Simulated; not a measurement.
The input, for the program:

```yaml
crystal:
  periodic: [false, false, false]
  atoms:
    - {symbol: Ga, position_ang: [0.000000, 0.000000, 0.000000]}
    - {symbol: H, position_ang: [0.652504, 0.664105, 1.353869]}
    - {symbol: H, position_ang: [-0.662515, -0.654094, 1.353881]}
    - {symbol: H, position_ang: [-0.654085, 0.652495, -1.358743]}
    - {symbol: H, position_ang: [0.664096, -0.662506, -1.349007]}
basis:
  gaussian: {orbitals: cc-pVDZ}
total_charge: 1
magnetization: {spin_polarized: false, initial_magnetization: 2}
correlation: {method: sc_nevpt2, electrons: outside_noble_gas, active_space: {window: {electrons: 4, orbitals: 4}, states: [{multiplicity: 3, irrep: Sigma, weights: [1]}]}}
scf: {lower_state_search: full}
```

```sh
$ dft run in.yaml --threads 1 --pin off --events-out ev --progress --plain --max-ram 2393MiB
```

(1) One thing in this input was set wrong on purpose, beside settings that are merely unusual. What is the gravest fault, and what does the program do?

## Answers

(1) Irrep not in the group. How the run ends: stopped by an error.
```
the irreps are read with x along [0.708, -0.706, 0.005], y along [-0.706, -0.708, 0.000] and z along [0.004, -0.004, -1.000] of the geometry given
947 factors; integrals over basis functions are off by at most 1.1e-7 eV
mean field evaluation 1: about -52382.7046 eV, gradient 7.5e0 eV
mean field evaluation 2: about -52382.7106 eV, gradient 7.5e0 eV
mean field evaluation 4: about -52383.1506 eV, gradient 1.9e-1 eV
mean field evaluation 8: about -52383.1502 eV, gradient 1.9e-4 eV
mean field evaluation 16: about -52382.8104 eV, gradient 2.3e0 eV
mean field evaluation 32: about -52383.1502 eV, gradient 1.6e-6 eV
mean field -52383.15024958 eV, -1925.0452650975 hartree, gradient 1.4e-6 eV, S^2 2.000000; 6 other end points of the search recorded, 0 dependent functions left out
reference -52383.15024958 eV, -1925.0452650975 hartree; 18, 16 occupied and 29, 31 virtual orbitals, 947 factors
Error: the irrep Sigma is not accepted for these orbitals, which take A1, B1, B2, A2, or 1 to 4
```

The run behind this (5 atoms in its input) lasted 2.1 s of wall time on one thread of Arm Neoverse N1. The host was shared, so the time is rough. The program was a development build.
